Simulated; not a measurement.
Reactions of `FC=NCF`.

Program: an electronic-structure code. Geometries: PBE0-D4/def2-TZVP. ΔE: electronic, gas phase. CCSD(T)/CBS is the MP2 limit (def2-TZVPP, def2-QZVPP) plus CCSD(T) − MP2 in def2-TZVPP, frozen cores. This one scheme is used for every species, atoms too. Double bonds are as drawn, so ΔE can hold a change between cis and trans. No spin–orbit coupling; open shells (•) take unrestricted orbitals. Spin–orbit coupling would lower the free atoms: a little for C, F. One conformer a species, not always the lowest.

Task: Order these by ΔE at CCSD(T)/CBS, lowest first. (Best estimate.)
A. `F/C=N\CF` → `CN=C(F)F`
B. `F/C=N\CF` + `OC(F)F` → `FCOC(F)F` + `N=CF`
C. `F/C=N\CF` → 2 C• + 2 F• + 3 H• + N•
D. `F/C=N\CF` + H₂O → `OC/N=C\F` + H–F
E. `F/C=N\CF` + H₂ → `C/N=C\F` + H–F
F. `F/C=N\CF` + H₂O → `O/C=N/CF` + H–F
G. `F/C=N\CF` → `[CH]F` + `N=CF`

Result: E (-24.6 kcal/mol), F (-10.4 kcal/mol), A (-5.0 kcal/mol), D (-1.9 kcal/mol), B (+2.5 kcal/mol), G (+84.4 kcal/mol), C (+754.6 kcal/mol).

Largest T1 diagnostic: 0.018, for `[CH]F`.

Wall times of runs on species here: PBE0-D4/def2-TZVP vibrational analysis (12 runs), 0.15 s to 2.4 min each. They ran on 2 to 4 threads of various AMD EPYC and Arm Neoverse processors (where recorded). Some shared hosts; development build.
